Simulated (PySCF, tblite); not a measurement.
# C2HF3N−, a complex of two parts: NMR shifts, interaction energy, infrared bands, spin-spin couplings and core binding energies, part 2 of 4

tblite 0.8.0 and PySCF 2.14.0. Atoms count from 0, parts from 1. The steps go on from the part before.

### Step 4. Coupled-cluster interaction energy: CCSD(T) and MP2

Job settings and geometry (Å):

```
{"job": {"kind": "intercc", "basis": "aug-cc-pVDZ", "basis_mid": "aug-cc-pVTZ", "basis_large": "aug-cc-pVQZ"}, "charge": -1, "multiplicity": 1, "parts": [{"atoms": "0-4", "charge": 0, "multiplicity": 1}, {"atoms": "5-6", "charge": -1, "multiplicity": 1}]}
F     -0.961857     0.968076    -0.552261
C     -0.170519    -0.036160    -0.125778
F      1.099849     0.344675    -0.364922
F     -0.416334    -1.090401    -0.928437
H     -0.341714    -0.280425     0.955224
C     -0.648805    -0.728483     2.909285
N     -0.853362    -0.973180     4.037566
```

Method: CCSD(T)/aug-cc-pVDZ and MP2/aug-cc-pVTZ, aug-cc-pVQZ counterpoise interaction energy, frozen core, gas phase.

The log of the run:

```text
part 1, own basis, geometry of the cluster
final grid: 51392 points
cycle   1  E = -336.7513327052  dE =  5.471e-01  |g| = 9.016e-01  |ddm| = 3.323e+00
cycle   2  E = -336.8599100395  dE = -1.086e-01  |g| = 5.678e-01  |ddm| = 1.625e+00
cycle   3  E = -336.9057978662  dE = -4.589e-02  |g| = 5.767e-02  |ddm| = 5.578e-01
cycle   4  E = -336.9067457536  dE = -9.479e-04  |g| = 1.935e-02  |ddm| = 1.024e-01
cycle   5  E = -336.9068815174  dE = -1.358e-04  |g| = 3.969e-03  |ddm| = 4.075e-02
cycle   6  E = -336.9068904355  dE = -8.918e-06  |g| = 8.525e-04  |ddm| = 1.172e-02
cycle   7  E = -336.9068907804  dE = -3.449e-07  |g| = 1.698e-04  |ddm| = 2.099e-03
cycle   8  E = -336.9068907952  dE = -1.480e-08  |g| = 3.322e-05  |ddm| = 4.892e-04
cycle   9  E = -336.9068907958  dE = -5.577e-10  |g| = 7.248e-06  |ddm| = 1.039e-04
converged SCF energy = -336.9068907958

part 2, own basis, geometry of the cluster
final grid: 22200 points
cycle   1  E = -92.3023640144  dE = -8.258e-02  |g| = 3.447e-01  |ddm| = 2.640e+00
cycle   2  E = -92.3260034492  dE = -2.364e-02  |g| = 2.804e-01  |ddm| = 7.065e-01
cycle   3  E = -92.3416845361  dE = -1.568e-02  |g| = 3.857e-02  |ddm| = 3.059e-01
cycle   4  E = -92.3422299910  dE = -5.455e-04  |g| = 1.301e-02  |ddm| = 9.893e-02
cycle   5  E = -92.3422834605  dE = -5.347e-05  |g| = 2.339e-03  |ddm| = 2.532e-02
cycle   6  E = -92.3422876487  dE = -4.188e-06  |g| = 7.467e-04  |ddm| = 8.017e-03
cycle   7  E = -92.3422880924  dE = -4.437e-07  |g| = 1.714e-04  |ddm| = 2.818e-03
cycle   8  E = -92.3422881083  dE = -1.591e-08  |g| = 1.862e-05  |ddm| = 5.080e-04
cycle   9  E = -92.3422881085  dE = -1.571e-10  |g| = 3.700e-06  |ddm| = 7.725e-05
converged SCF energy = -92.3422881085

part 1, own basis, relaxed alone
final grid: 51392 points
cycle   1  E = -336.7643707885  dE =  6.526e-01  |g| = 8.852e-01  |ddm| = 3.390e+00
cycle   2  E = -336.8691450931  dE = -1.048e-01  |g| = 5.399e-01  |ddm| = 1.601e+00
cycle   3  E = -336.9103666674  dE = -4.122e-02  |g| = 5.639e-02  |ddm| = 5.338e-01
cycle   4  E = -336.9112387631  dE = -8.721e-04  |g| = 1.858e-02  |ddm| = 1.001e-01
cycle   5  E = -336.9113591274  dE = -1.204e-04  |g| = 3.699e-03  |ddm| = 3.869e-02
cycle   6  E = -336.9113667117  dE = -7.584e-06  |g| = 7.591e-04  |ddm| = 1.104e-02
cycle   7  E = -336.9113669826  dE = -2.709e-07  |g| = 1.541e-04  |ddm| = 1.883e-03
cycle   8  E = -336.9113669944  dE = -1.186e-08  |g| = 3.114e-05  |ddm| = 4.355e-04
cycle   9  E = -336.9113669949  dE = -5.016e-10  |g| = 6.582e-06  |ddm| = 9.849e-05
converged SCF energy = -336.9113669949

part 2, own basis, relaxed alone
final grid: 22200 points
cycle   1  E = -92.3022657309  dE = -8.532e-02  |g| = 3.447e-01  |ddm| = 2.635e+00
cycle   2  E = -92.3258144122  dE = -2.355e-02  |g| = 2.811e-01  |ddm| = 7.061e-01
cycle   3  E = -92.3415838310  dE = -1.577e-02  |g| = 3.855e-02  |ddm| = 3.062e-01
cycle   4  E = -92.3421300334  dE = -5.462e-04  |g| = 1.299e-02  |ddm| = 9.897e-02
cycle   5  E = -92.3421833973  dE = -5.336e-05  |g| = 2.341e-03  |ddm| = 2.527e-02
cycle   6  E = -92.3421875895  dE = -4.192e-06  |g| = 7.481e-04  |ddm| = 8.009e-03
cycle   7  E = -92.3421880335  dE = -4.440e-07  |g| = 1.722e-04  |ddm| = 2.811e-03
cycle   8  E = -92.3421880496  dE = -1.601e-08  |g| = 1.877e-05  |ddm| = 5.095e-04
cycle   9  E = -92.3421880497  dE = -1.603e-10  |g| = 3.740e-06  |ddm| = 7.755e-05
converged SCF energy = -92.3421880497

cluster
final grid: 7112 points
cycle   1  E = -429.2689384251  dE = -1.376e-02  |g| = 5.340e-02  |ddm| = 9.870e-01
cycle   2  E = -429.2703730361  dE = -1.435e-03  |g| = 2.544e-02  |ddm| = 1.597e-01
cycle   3  E = -429.2705991933  dE = -2.262e-04  |g| = 1.405e-02  |ddm| = 5.146e-02
cycle   4  E = -429.2706770167  dE = -7.782e-05  |g| = 3.708e-03  |ddm| = 3.644e-02
cycle   5  E = -429.2706808815  dE = -3.865e-06  |g| = 1.199e-03  |ddm| = 6.303e-03
cycle   6  E = -429.2706814161  dE = -5.346e-07  |g| = 3.011e-04  |ddm| = 2.720e-03
cycle   7  E = -429.2706814539  dE = -3.781e-08  |g| = 5.646e-05  |ddm| = 9.283e-04
cycle   8  E = -429.2706814555  dE = -1.609e-09  |g| = 1.357e-05  |ddm| = 2.530e-04
cycle   9  E = -429.2706814556  dE = -8.561e-11  |g| = 3.490e-06  |ddm| = 4.849e-05
converged SCF energy = -429.2706814556

part 1 in the basis of the cluster
final grid: 7112 points
cycle   1  E = -336.9070502558  dE = -1.555e-04  |g| = 2.189e-03  |ddm| = 7.456e-01
cycle   2  E = -336.9070518705  dE = -1.615e-06  |g| = 2.636e-04  |ddm| = 6.722e-02
cycle   3  E = -336.9070518996  dE = -2.911e-08  |g| = 3.185e-05  |ddm| = 8.349e-03
cycle   4  E = -336.9070518999  dE = -2.561e-10  |g| = 1.637e-05  |ddm| = 3.163e-04
converged SCF energy = -336.9070518999

part 2 in the basis of the cluster
final grid: 7112 points
cycle   1  E = -92.3424018094  dE = -1.091e-04  |g| = 1.890e-03  |ddm| = 4.108e-01
cycle   2  E = -92.3424026687  dE = -8.593e-07  |g| = 2.044e-04  |ddm| = 3.084e-02
cycle   3  E = -92.3424026883  dE = -1.961e-08  |g| = 3.560e-05  |ddm| = 4.385e-03
cycle   4  E = -92.3424026888  dE = -5.486e-10  |g| = 2.383e-05  |ddm| = 4.472e-04
converged SCF energy = -92.3424026888

Interaction energy (kcal/mol)
  counterpoise      -15.431
  uncorrected       -16.257
  dispersion part     0.000
  deformation         1.213
  binding           -14.218

Decomposition of the uncorrected value (kcal/mol)
  electrostatic     -24.656
  Pauli              20.898
  orbital            -9.730
  dispersion          0.000
  correlation        -2.770

Charge of each part in the cluster: -0.035 -0.965
part 1, own basis, geometry of the cluster
final grid: 51392 points
cycle   1  E = -336.7739315365  dE =  5.465e-01  |g| = 9.081e-01  |ddm| = 3.264e+00
cycle   2  E = -336.8827512223  dE = -1.088e-01  |g| = 5.727e-01  |ddm| = 1.496e+00
cycle   3  E = -336.9291468614  dE = -4.640e-02  |g| = 5.820e-02  |ddm| = 5.527e-01
cycle   4  E = -336.9300997571  dE = -9.529e-04  |g| = 1.963e-02  |ddm| = 9.605e-02
cycle   5  E = -336.9302361156  dE = -1.364e-04  |g| = 4.063e-03  |ddm| = 3.841e-02
cycle   6  E = -336.9302452414  dE = -9.126e-06  |g| = 8.918e-04  |ddm| = 1.091e-02
cycle   7  E = -336.9302456124  dE = -3.710e-07  |g| = 1.763e-04  |ddm| = 2.228e-03
cycle   8  E = -336.9302456280  dE = -1.563e-08  |g| = 3.498e-05  |ddm| = 5.054e-04
cycle   9  E = -336.9302456286  dE = -6.048e-10  |g| = 7.523e-06  |ddm| = 1.033e-04
converged SCF energy = -336.9302456286

part 2, own basis, geometry of the cluster
final grid: 22200 points
cycle   1  E = -92.3072333055  dE = -8.316e-02  |g| = 3.481e-01  |ddm| = 2.663e+00
cycle   2  E = -92.3310588410  dE = -2.383e-02  |g| = 2.828e-01  |ddm| = 6.683e-01
cycle   3  E = -92.3469763527  dE = -1.592e-02  |g| = 3.923e-02  |ddm| = 2.969e-01
cycle   4  E = -92.3475291932  dE = -5.528e-04  |g| = 1.321e-02  |ddm| = 9.511e-02
cycle   5  E = -92.3475839083  dE = -5.472e-05  |g| = 2.410e-03  |ddm| = 2.523e-02
cycle   6  E = -92.3475881584  dE = -4.250e-06  |g| = 7.807e-04  |ddm| = 7.749e-03
cycle   7  E = -92.3475886495  dE = -4.911e-07  |g| = 1.787e-04  |ddm| = 2.932e-03
cycle   8  E = -92.3475886671  dE = -1.754e-08  |g| = 2.058e-05  |ddm| = 5.026e-04
cycle   9  E = -92.3475886672  dE = -1.866e-10  |g| = 3.846e-06  |ddm| = 8.340e-05
converged SCF energy = -92.3475886672

part 1, own basis, relaxed alone
final grid: 51392 points
cycle   1  E = -336.7871516353  dE =  6.518e-01  |g| = 8.918e-01  |ddm| = 3.317e+00
cycle   2  E = -336.8921704277  dE = -1.050e-01  |g| = 5.448e-01  |ddm| = 1.466e+00
cycle   3  E = -336.9338558129  dE = -4.169e-02  |g| = 5.689e-02  |ddm| = 5.298e-01
cycle   4  E = -336.9347323823  dE = -8.766e-04  |g| = 1.885e-02  |ddm| = 9.350e-02
cycle   5  E = -336.9348531853  dE = -1.208e-04  |g| = 3.788e-03  |ddm| = 3.634e-02
cycle   6  E = -336.9348609608  dE = -7.775e-06  |g| = 7.953e-04  |ddm| = 1.015e-02
cycle   7  E = -336.9348612526  dE = -2.918e-07  |g| = 1.600e-04  |ddm| = 1.997e-03
cycle   8  E = -336.9348612651  dE = -1.250e-08  |g| = 3.266e-05  |ddm| = 4.503e-04
cycle   9  E = -336.9348612657  dE = -5.389e-10  |g| = 6.894e-06  |ddm| = 9.733e-05
converged SCF energy = -336.9348612657

part 2, own basis, relaxed alone
final grid: 22200 points
cycle   1  E = -92.3071297589  dE = -8.589e-02  |g| = 3.481e-01  |ddm| = 2.659e+00
cycle   2  E = -92.3308631052  dE = -2.373e-02  |g| = 2.835e-01  |ddm| = 6.680e-01
cycle   3  E = -92.3468693583  dE = -1.601e-02  |g| = 3.921e-02  |ddm| = 2.972e-01
cycle   4  E = -92.3474229159  dE = -5.536e-04  |g| = 1.318e-02  |ddm| = 9.514e-02
cycle   5  E = -92.3474775268  dE = -5.461e-05  |g| = 2.413e-03  |ddm| = 2.519e-02
cycle   6  E = -92.3474817813  dE = -4.254e-06  |g| = 7.821e-04  |ddm| = 7.741e-03
cycle   7  E = -92.3474822727  dE = -4.914e-07  |g| = 1.797e-04  |ddm| = 2.923e-03
cycle   8  E = -92.3474822904  dE = -1.766e-08  |g| = 2.073e-05  |ddm| = 5.038e-04
cycle   9  E = -92.3474822906  dE = -1.882e-10  |g| = 3.890e-06  |ddm| = 8.380e-05
converged SCF energy = -92.3474822906

cluster
final grid: 7112 points
cycle   1  E = -429.2973268825  dE = -1.348e-02  |g| = 5.342e-02  |ddm| = 9.859e-01
cycle   2  E = -429.2987556681  dE = -1.429e-03  |g| = 2.575e-02  |ddm| = 1.642e-01
cycle   3  E = -429.2989824717  dE = -2.268e-04  |g| = 1.408e-02  |ddm| = 4.970e-02
cycle   4  E = -429.2990610308  dE = -7.856e-05  |g| = 3.783e-03  |ddm| = 3.648e-02
cycle   5  E = -429.2990649561  dE = -3.925e-06  |g| = 1.206e-03  |ddm| = 6.562e-03
cycle   6  E = -429.2990654864  dE = -5.303e-07  |g| = 3.143e-04  |ddm| = 2.727e-03
cycle   7  E = -429.2990655264  dE = -4.001e-08  |g| = 5.731e-05  |ddm| = 8.744e-04
cycle   8  E = -429.2990655280  dE = -1.653e-09  |g| = 1.400e-05  |ddm| = 2.535e-04
cycle   9  E = -429.2990655281  dE = -8.777e-11  |g| = 3.542e-06  |ddm| = 5.621e-05
converged SCF energy = -429.2990655281

part 1 in the basis of the cluster
final grid: 7112 points
cycle   1  E = -336.9302981127  dE = -4.842e-05  |g| = 1.081e-03  |ddm| = 6.468e-01
cycle   2  E = -336.9302985060  dE = -3.933e-07  |g| = 1.168e-04  |ddm| = 5.587e-02
cycle   3  E = -336.9302985121  dE = -6.140e-09  |g| = 9.247e-06  |ddm| = 6.377e-03
cycle   4  E = -336.9302985121  dE = -4.013e-11  |g| = 3.121e-06  |ddm| = 2.921e-04
converged SCF energy = -336.9302985121

part 2 in the basis of the cluster
final grid: 7112 points
cycle   1  E = -92.3476049228  dE = -1.126e-05  |g| = 5.605e-04  |ddm| = 3.377e-01
cycle   2  E = -92.3476050262  dE = -1.034e-07  |g| = 6.738e-05  |ddm| = 3.336e-02
cycle   3  E = -92.3476050298  dE = -3.624e-09  |g| = 1.092e-05  |ddm| = 4.893e-03
cycle   4  E = -92.3476050300  dE = -1.255e-10  |g| = 6.166e-06  |ddm| = 4.297e-04
converged SCF energy = -92.3476050300

Interaction energy (kcal/mol)
  counterpoise      -15.706
  uncorrected       -16.109
  dispersion part     0.000
  deformation         1.402
  binding           -14.305

Decomposition of the uncorrected value (kcal/mol)
  electrostatic     -24.609
  Pauli              20.843
  orbital            -9.551
  dispersion          0.000
  correlation        -2.792

Charge of each part in the cluster: -0.035 -0.965
part 1 in the basis of the cluster: E(HF) = -336.812103889  E2 = -0.749380057  E(CCSD corr) = -0.761286978  (T) = -0.020176132
part 2 in the basis of the cluster: E(HF) = -92.324354105  E2 = -0.295398918  E(CCSD corr) = -0.300976301  (T) = -0.014885427
cluster: E(HF) = -429.157654221  E2 = -1.046798650  E(CCSD corr) = -1.063449997  (T) = -0.035292766

Counterpoise interaction energy (kcal/mol)
  hf_small                 -13.301
  mp2_small                -14.568
  ccsd_small               -14.046
  ccsdt_small              -14.191
  hf_large                 -13.279
  mp2_large                -15.707
  hf_middle                -13.320
  mp2_middle               -15.431
  scs_mp2_large            -15.001
  mp2_limit                -15.938
  ccsdt_less_mp2             0.378
  ccsdt_limit_estimate     -15.560
  bsse_mp2_large             0.402
```

Run time: 20 min. Hardware: 1 thread of Arm Neoverse V1, shared host; peak memory 2.6 GiB.

Contacts at this geometry (a selection, picked against the atoms' radii; other short pairs can be missing):

```csv
atoms,distance (Å),kind (by distance and angle),angle (°)
H4···C5,2.03,inside the van der Waals sum,–
```

```csv
method,interaction energy (kcal/mol),"from CCSD(T), limit estimate (kcal/mol)"
HF/aug-cc-pVDZ,-13.30,+2.26
MP2/aug-cc-pVDZ,-14.57,+0.99
CCSD/aug-cc-pVDZ,-14.05,+1.51
CCSD(T)/aug-cc-pVDZ,-14.19,+1.37
HF/aug-cc-pVQZ,-13.28,+2.28
MP2/aug-cc-pVQZ,-15.71,-0.15
SCS-MP2/aug-cc-pVQZ,-15.00,+0.56
"MP2, extrapolated",-15.94,-0.38
"CCSD(T), limit estimate",-15.56,0
```

These energies keep the parts at their geometry in the cluster; deforming them to it costs 1.40 kcal/mol (MP2).

### Step 5. Counterpoise and decomposition: wB97M-D3(BJ)/def2-TZVPD

Job settings and geometry (Å):

```
{"job": {"kind": "inter", "xc": "wB97M-D3(BJ)", "basis": "def2-TZVPD", "pairs": false}, "charge": -1, "multiplicity": 1, "parts": [{"atoms": "0-4", "charge": 0, "multiplicity": 1}, {"atoms": "5-6", "charge": -1, "multiplicity": 1}]}
F     -0.961857     0.968076    -0.552261
C     -0.170519    -0.036160    -0.125778
F      1.099849     0.344675    -0.364922
F     -0.416334    -1.090401    -0.928437
H     -0.341714    -0.280425     0.955224
C     -0.648805    -0.728483     2.909285
N     -0.853362    -0.973180     4.037566
```

Method: wB97M-D3(BJ)/def2-TZVPD interaction energy, counterpoise and uncorrected, gas phase.

The log of the run:

```text
part 1, own basis, geometry of the cluster
coarse grid: 23552 points
cycle   1  E = -338.2900382843  dE =  5.779e-01  |g| = 9.495e-01  |ddm| = 1.519e+00
cycle   2  E = -338.2786136148  dE =  1.142e-02  |g| = 1.103e+00  |ddm| = 9.260e-01
cycle   3  E = -338.4499451126  dE = -1.713e-01  |g| = 4.909e-02  |ddm| = 4.257e-01
cycle   4  E = -338.4503532159  dE = -4.081e-04  |g| = 1.727e-02  |ddm| = 4.020e-02
cycle   5  E = -338.4504129958  dE = -5.978e-05  |g| = 2.360e-03  |ddm| = 1.690e-02
cycle   6  E = -338.4504154189  dE = -2.423e-06  |g| = 4.809e-04  |ddm| = 4.930e-03
final grid: 51392 points
cycle   7  E = -338.4503956621  dE = -1.454e-07  |g| = 3.667e-04  |ddm| = 1.898e-03
cycle   8  E = -338.4503956737  dE = -1.160e-08  |g| = 3.706e-04  |ddm| = 4.138e-04
cycle   9  E = -338.4503956935  dE = -1.978e-08  |g| = 3.616e-05  |ddm| = 1.565e-04
cycle  10  E = -338.4503956942  dE = -6.839e-10  |g| = 1.628e-05  |ddm| = 6.861e-05
converged SCF energy = -338.4503956942

part 2, own basis, geometry of the cluster
coarse grid: 10304 points
cycle   1  E = -92.8712211293  dE = -6.905e-02  |g| = 4.245e-01  |ddm| = 1.227e+00
cycle   2  E = -92.8715791863  dE = -3.581e-04  |g| = 5.295e-01  |ddm| = 2.033e+00
cycle   3  E = -92.9279659549  dE = -5.639e-02  |g| = 7.231e-02  |ddm| = 9.880e-01
cycle   4  E = -92.9291252799  dE = -1.159e-03  |g| = 2.335e-02  |ddm| = 5.567e-02
cycle   5  E = -92.9292832743  dE = -1.580e-04  |g| = 2.335e-03  |ddm| = 4.298e-02
cycle   6  E = -92.9292884481  dE = -5.174e-06  |g| = 6.851e-04  |ddm| = 1.471e-02
final grid: 22200 points
cycle   7  E = -92.9292868396  dE = -4.430e-07  |g| = 2.545e-04  |ddm| = 4.194e-03
cycle   8  E = -92.9292869013  dE = -6.166e-08  |g| = 1.747e-04  |ddm| = 1.678e-03
cycle   9  E = -92.9292869108  dE = -9.560e-09  |g| = 1.259e-04  |ddm| = 3.539e-04
cycle  10  E = -92.9292869171  dE = -6.243e-09  |g| = 4.886e-06  |ddm| = 6.022e-04
cycle  11  E = -92.9292869171  dE = -7.958e-12  |g| = 9.948e-07  |ddm| = 2.175e-05
converged SCF energy = -92.9292869171

part 1, own basis, relaxed alone
coarse grid: 23552 points
cycle   1  E = -338.3018601397  dE =  6.599e-01  |g| = 9.279e-01  |ddm| = 1.542e+00
cycle   2  E = -338.2996383790  dE =  2.222e-03  |g| = 1.045e+00  |ddm| = 8.972e-01
cycle   3  E = -338.4516008465  dE = -1.520e-01  |g| = 4.846e-02  |ddm| = 4.078e-01
cycle   4  E = -338.4519920717  dE = -3.912e-04  |g| = 1.667e-02  |ddm| = 4.116e-02
cycle   5  E = -338.4520486312  dE = -5.656e-05  |g| = 2.219e-03  |ddm| = 1.781e-02
cycle   6  E = -338.4520507379  dE = -2.107e-06  |g| = 4.450e-04  |ddm| = 4.865e-03
final grid: 51392 points
cycle   7  E = -338.4520138705  dE = -1.284e-07  |g| = 3.403e-04  |ddm| = 1.772e-03
cycle   8  E = -338.4520138817  dE = -1.126e-08  |g| = 3.343e-04  |ddm| = 3.970e-04
cycle   9  E = -338.4520138978  dE = -1.607e-08  |g| = 3.469e-05  |ddm| = 1.419e-04
cycle  10  E = -338.4520138984  dE = -5.938e-10  |g| = 1.567e-05  |ddm| = 6.326e-05
converged SCF energy = -338.4520138984

part 2, own basis, relaxed alone
coarse grid: 10304 points
cycle   1  E = -92.8712796448  dE = -7.138e-02  |g| = 4.242e-01  |ddm| = 1.227e+00
cycle   2  E = -92.8713442558  dE = -6.461e-05  |g| = 5.304e-01  |ddm| = 2.026e+00
cycle   3  E = -92.9279445441  dE = -5.660e-02  |g| = 7.224e-02  |ddm| = 9.845e-01
cycle   4  E = -92.9291022816  dE = -1.158e-03  |g| = 2.335e-02  |ddm| = 5.575e-02
cycle   5  E = -92.9292603374  dE = -1.581e-04  |g| = 2.339e-03  |ddm| = 4.297e-02
cycle   6  E = -92.9292655222  dE = -5.185e-06  |g| = 6.852e-04  |ddm| = 1.470e-02
final grid: 22200 points
cycle   7  E = -92.9292646372  dE = -4.427e-07  |g| = 2.558e-04  |ddm| = 4.189e-03
cycle   8  E = -92.9292646987  dE = -6.149e-08  |g| = 1.780e-04  |ddm| = 1.682e-03
cycle   9  E = -92.9292647085  dE = -9.755e-09  |g| = 1.253e-04  |ddm| = 3.490e-04
cycle  10  E = -92.9292647148  dE = -6.278e-09  |g| = 5.240e-06  |ddm| = 6.064e-04
cycle  11  E = -92.9292647148  dE = -8.129e-12  |g| = 1.132e-06  |ddm| = 2.161e-05
converged SCF energy = -92.9292647148

cluster
final grid: 73592 points
cycle   1  E = -431.4014918971  dE = -1.575e-02  |g| = 5.820e-02  |ddm| = 4.005e+00
cycle   2  E = -431.4026051900  dE = -1.113e-03  |g| = 5.008e-02  |ddm| = 9.901e-01
cycle   3  E = -431.4030208280  dE = -4.156e-04  |g| = 1.404e-02  |ddm| = 1.799e-01
cycle   4  E = -431.4030825051  dE = -6.168e-05  |g| = 8.486e-03  |ddm| = 1.482e-01
cycle   5  E = -431.4030992123  dE = -1.671e-05  |g| = 2.120e-03  |ddm| = 2.451e-02
cycle   6  E = -431.4031002047  dE = -9.924e-07  |g| = 3.548e-04  |ddm| = 2.872e-02
cycle   7  E = -431.4031002662  dE = -6.149e-08  |g| = 1.010e-04  |ddm| = 2.207e-02
cycle   8  E = -431.4031002715  dE = -5.298e-09  |g| = 1.568e-05  |ddm| = 9.592e-03
cycle   9  E = -431.4031002718  dE = -2.435e-10  |g| = 4.957e-06  |ddm| = 2.855e-03
converged SCF energy = -431.4031002718

part 1 in the basis of the cluster
final grid: 73592 points
cycle   1  E = -338.4504516991  dE = -6.268e-05  |g| = 1.229e-03  |ddm| = 9.626e-01
cycle   2  E = -338.4504523157  dE = -6.166e-07  |g| = 1.503e-04  |ddm| = 1.301e-01
cycle   3  E = -338.4504523269  dE = -1.128e-08  |g| = 2.215e-05  |ddm| = 1.996e-02
cycle   4  E = -338.4504523270  dE = -6.150e-11  |g| = 1.692e-05  |ddm| = 5.663e-04
converged SCF energy = -338.4504523270

part 2 in the basis of the cluster
final grid: 73592 points
cycle   1  E = -92.9298443118  dE = -5.573e-04  |g| = 5.469e-03  |ddm| = 3.146e+00
cycle   2  E = -92.9298749497  dE = -3.064e-05  |g| = 1.511e-03  |ddm| = 9.785e-01
cycle   3  E = -92.9298776068  dE = -2.657e-06  |g| = 1.076e-03  |ddm| = 2.688e-01
cycle   4  E = -92.9298778989  dE = -2.920e-07  |g| = 3.678e-04  |ddm| = 2.661e-02
cycle   5  E = -92.9298779394  dE = -4.058e-08  |g| = 9.892e-05  |ddm| = 3.162e-03
cycle   6  E = -92.9298779456  dE = -6.144e-09  |g| = 8.373e-06  |ddm| = 3.738e-03
cycle   7  E = -92.9298779457  dE = -1.073e-10  |g| = 1.371e-06  |ddm| = 6.425e-04
converged SCF energy = -92.9298779457

Interaction energy (kcal/mol)
  counterpoise      -15.127
  uncorrected       -15.538
  dispersion part    -0.839
  deformation         1.009
  binding           -14.118

Decomposition of the uncorrected value (kcal/mol)
  electrostatic     -23.798
  Pauli              19.991
  orbital           -10.892
  dispersion         -0.839

Charge of each part in the cluster: -0.042 -0.958
```

Wall time 62 s (1 thread of Arm Neoverse V1, shared host); peak memory 0.97 GiB.

Contacts at this geometry (a selection, picked against the atoms' radii; other short pairs can be missing):

```csv
atoms,distance (Å),kind (by distance and angle),angle (°)
H4···C5,2.03,inside the van der Waals sum,–
```

The decomposition goes in steps from the parts' own densities: electrostatics between them unchanged, then the rise on making their orbitals orthogonal (called Pauli here; it holds the exchange-correlation between the parts too, so it can be small or negative at long range), then orbital relaxation, then the dispersion term. Charges of the parts share the cluster's density out in proportion to the parts' own densities.

The SCF energies in the log hold no dispersion term; the tabulated energies do.

The parts:

```csv
part,SMILES,deformation (kcal/mol),HOMO alone (eV),charge in the cluster (e)
1,FC(F)F,1.02,-13.93,-0.042
2,[C-]#N,-0.01,-3.92,-0.958
```

A deformation below zero shows that the part was relaxed at another level.

(Continued in part 3 of 4.)
